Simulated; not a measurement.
**Molecular dynamics of C₂H₇B**

Input:

```yaml
crystal:
  periodic: [false, false, false]
  atoms:
    - { symbol: B, position_ang: [0.001913, -0.014642, -0.176777] }
    - { symbol: H, position_ang: [-0.118243, -0.026079, 0.990129] }
    - { symbol: C, position_ang: [1.457345, 0.019, -0.73979] }
    - { symbol: H, position_ang: [1.82903, -0.975927, -0.883864] }
    - { symbol: H, position_ang: [1.655661, 0.434399, -1.659018] }
    - { symbol: H, position_ang: [2.155791, 0.431738, 0.144123] }
    - { symbol: C, position_ang: [-1.257831, -0.120258, -0.921324] }
    - { symbol: H, position_ang: [-1.904743, -0.805872, -0.433785] }
    - { symbol: H, position_ang: [-1.703112, 0.754745, -0.513463] }
    - { symbol: H, position_ang: [-1.295755, -0.272528, -2.014146] }
basis:
  gaussian: { orbitals: def2-SVP }
hamiltonian:
  xc: pbe
  dispersion: d4
md:
  timestep: 2.5
  n_steps: 40
  ensemble: nve
  temperature: 700.0
  initial_velocities: maxwell_boltzmann
  seed: 666892
```

Launched with:

```bash
$ dft run input.yaml --threads 2 --pin off --max-ram 3072MiB --backend cpu --events-out ev --progress --plain --runs-dir out
```

It goes on from the last frame of an earlier run, with new velocities.

Output, in part (step lines, the closing report, with atoms numbered from 0):

```
md step     0: t =     0.00 fs  T =   700.0 K  F+E_penalty+E_count = -2857.14197639 eV  E_kin = 0.723856 eV  conserved = -2856.41812040 eV  (25 SCF iters)
[... lines left out ...]
Total energy: -2836.57333220 eV, -104.2421472599 hartree
Atom 0 at    -0.448552    -0.571690     1.072438 Å, force    -0.895265    -2.362733    -0.690296 eV/Å
Atom 1 at    -0.869871    -2.332610     3.017056 Å, force     1.074934     2.419022    -1.602496 eV/Å
Atom 2 at    -0.500872    -1.407733     2.326564 Å, force    -0.798561     0.640219    -2.458069 eV/Å
Atom 3 at     1.970389   -21.418149    -7.786285 Å, force    -0.000020     0.000085     0.000036 eV/Å
Atom 4 at    22.877743    21.778944   -46.062622 Å, force    -0.000000    -0.000004     0.000002 eV/Å
Atom 5 at     2.376776    23.740638    -8.167821 Å, force    -0.000005    -0.000056     0.000013 eV/Å
Atom 6 at    -0.658849    -0.282236    -0.545140 Å, force     0.563108     1.431473     2.186735 eV/Å
Atom 7 at    -1.334682    -1.100544    -1.006627 Å, force     0.954519     1.179092     0.268819 eV/Å
Atom 8 at    -3.043016     3.013233     2.497561 Å, force     0.023995    -0.026788    -0.008359 eV/Å
Atom 9 at    -0.331623     0.763427    -1.278289 Å, force    -0.922704    -3.280310     2.303616 eV/Å
Dipole moment:    -0.855559    -0.983143     1.575391 e Å
```

The steps, from the saved trajectory:

```json
{"time (fs)": "0.0", "T (K)": "700", "potential energy less start (eV)": "0.000", "conserved less start (meV/atom)": "0.00"}
{"time (fs)": "2.5", "T (K)": "805", "potential energy less start (eV)": "0.048", "conserved less start (meV/atom)": "15.64"}
{"time (fs)": "5.0", "T (K)": "696", "potential energy less start (eV)": "0.391", "conserved less start (meV/atom)": "38.71"}
{"time (fs)": "7.5", "T (K)": "671", "potential energy less start (eV)": "0.323", "conserved less start (meV/atom)": "29.31"}
{"time (fs)": "10.0", "T (K)": "820", "potential energy less start (eV)": "0.384", "conserved less start (meV/atom)": "50.86"}
{"time (fs)": "12.5", "T (K)": "975", "potential energy less start (eV)": "0.658", "conserved less start (meV/atom)": "94.22"}
{"time (fs)": "15.0", "T (K)": "1247", "potential energy less start (eV)": "0.938", "conserved less start (meV/atom)": "150.31"}
{"time (fs)": "17.5", "T (K)": "1059", "potential energy less start (eV)": "1.257", "conserved less start (meV/atom)": "162.80"}
{"time (fs)": "20.0", "T (K)": "707", "potential energy less start (eV)": "2.285", "conserved less start (meV/atom)": "229.24"}
{"time (fs)": "22.5", "T (K)": "2331", "potential energy less start (eV)": "0.647", "conserved less start (meV/atom)": "233.40"}
{"time (fs)": "25.0", "T (K)": "1847", "potential energy less start (eV)": "5.428", "conserved less start (meV/atom)": "661.47"}
{"time (fs)": "27.5", "T (K)": "10873", "potential energy less start (eV)": "5.193", "conserved less start (meV/atom)": "1571.24"}
{"time (fs)": "30.0", "T (K)": "7719", "potential energy less start (eV)": "8.060", "conserved less start (meV/atom)": "1531.81"}
{"time (fs)": "32.5", "T (K)": "11387", "potential energy less start (eV)": "14.452", "conserved less start (meV/atom)": "2550.24"}
{"time (fs)": "35.0", "T (K)": "40533", "potential energy less start (eV)": "15.194", "conserved less start (meV/atom)": "5638.43"}
{"time (fs)": "37.5", "T (K)": "39391", "potential energy less start (eV)": "15.829", "conserved less start (meV/atom)": "5583.82"}
{"time (fs)": "40.0", "T (K)": "39903", "potential energy less start (eV)": "15.649", "conserved less start (meV/atom)": "5618.75"}
{"time (fs)": "42.5", "T (K)": "42704", "potential energy less start (eV)": "12.626", "conserved less start (meV/atom)": "5606.19"}
{"time (fs)": "45.0", "T (K)": "40308", "potential energy less start (eV)": "13.296", "conserved less start (meV/atom)": "5425.34"}
{"time (fs)": "47.5", "T (K)": "42620", "potential energy less start (eV)": "12.605", "conserved less start (meV/atom)": "5595.34"}
{"time (fs)": "50.0", "T (K)": "40809", "potential energy less start (eV)": "14.746", "conserved less start (meV/atom)": "5622.24"}
{"time (fs)": "52.5", "T (K)": "40814", "potential energy less start (eV)": "14.991", "conserved less start (meV/atom)": "5647.21"}
{"time (fs)": "55.0", "T (K)": "40351", "potential energy less start (eV)": "15.448", "conserved less start (meV/atom)": "5644.99"}
{"time (fs)": "57.5", "T (K)": "40587", "potential energy less start (eV)": "15.207", "conserved less start (meV/atom)": "5645.33"}
{"time (fs)": "60.0", "T (K)": "40318", "potential energy less start (eV)": "15.116", "conserved less start (meV/atom)": "5608.39"}
{"time (fs)": "62.5", "T (K)": "40014", "potential energy less start (eV)": "15.294", "conserved less start (meV/atom)": "5594.81"}
{"time (fs)": "65.0", "T (K)": "39647", "potential energy less start (eV)": "15.791", "conserved less start (meV/atom)": "5606.50"}
{"time (fs)": "67.5", "T (K)": "39598", "potential energy less start (eV)": "15.924", "conserved less start (meV/atom)": "5614.74"}
{"time (fs)": "70.0", "T (K)": "40780", "potential energy less start (eV)": "14.528", "conserved less start (meV/atom)": "5597.34"}
{"time (fs)": "72.5", "T (K)": "42356", "potential energy less start (eV)": "13.314", "conserved less start (meV/atom)": "5638.95"}
{"time (fs)": "75.0", "T (K)": "44542", "potential energy less start (eV)": "11.208", "conserved less start (meV/atom)": "5654.33"}
{"time (fs)": "77.5", "T (K)": "55058", "potential energy less start (eV)": "18.687", "conserved less start (meV/atom)": "7489.74"}
{"time (fs)": "80.0", "T (K)": "107497", "potential energy less start (eV)": "16.455", "conserved less start (meV/atom)": "12689.22"}
{"time (fs)": "82.5", "T (K)": "107027", "potential energy less start (eV)": "16.244", "conserved less start (meV/atom)": "12619.47"}
{"time (fs)": "85.0", "T (K)": "107492", "potential energy less start (eV)": "18.085", "conserved less start (meV/atom)": "12851.70"}
{"time (fs)": "87.5", "T (K)": "111375", "potential energy less start (eV)": "18.436", "conserved less start (meV/atom)": "13288.26"}
{"time (fs)": "90.0", "T (K)": "109685", "potential energy less start (eV)": "19.986", "conserved less start (meV/atom)": "13268.52"}
{"time (fs)": "92.5", "T (K)": "109247", "potential energy less start (eV)": "20.511", "conserved less start (meV/atom)": "13275.66"}
{"time (fs)": "95.0", "T (K)": "109360", "potential energy less start (eV)": "20.514", "conserved less start (meV/atom)": "13287.73"}
{"time (fs)": "97.5", "T (K)": "109235", "potential energy less start (eV)": "20.797", "conserved less start (meV/atom)": "13303.07"}
{"time (fs)": "100.0", "T (K)": "109389", "potential energy less start (eV)": "20.569", "conserved less start (meV/atom)": "13296.17"}
```

The run went to its last step. The conserved energy changed by up to 13000 meV per atom, so the integration failed: the time step of 2.5 fs is too long for the fastest motions that this run met, and the later frames carry no physical meaning.

Parted: B1–H2 1.17 → 2.66 Å, C3–H4 1.07 → 22.56 Å, C3–H5 1.03 → 58.53 Å, C3–H6 1.20 → 27.40 Å, C7–H9 1.06 → 5.08 Å. Joined: H2–C3 2.34 → 1.21 Å. It ends as C2H3B + H + H + H + H. Pairs count as bonded within 1.25 times the sum of covalent radii (0.12 Å more for H–H).

Last frame:

```xyz
10
Properties=species:S:1:pos:R:3
B -0.449 -0.572 1.072
H -0.870 -2.333 3.017
C -0.501 -1.408 2.327
H 1.970 -21.418 -7.786
H 22.878 21.779 -46.063
H 2.377 23.741 -8.168
C -0.659 -0.282 -0.545
H -1.335 -1.101 -1.007
H -3.043 3.013 2.498
H -0.332 0.763 -1.278
```

The run took 62 s on 2 threads of Arm Neoverse V1, on a shared host, peak memory 0.13 GiB.
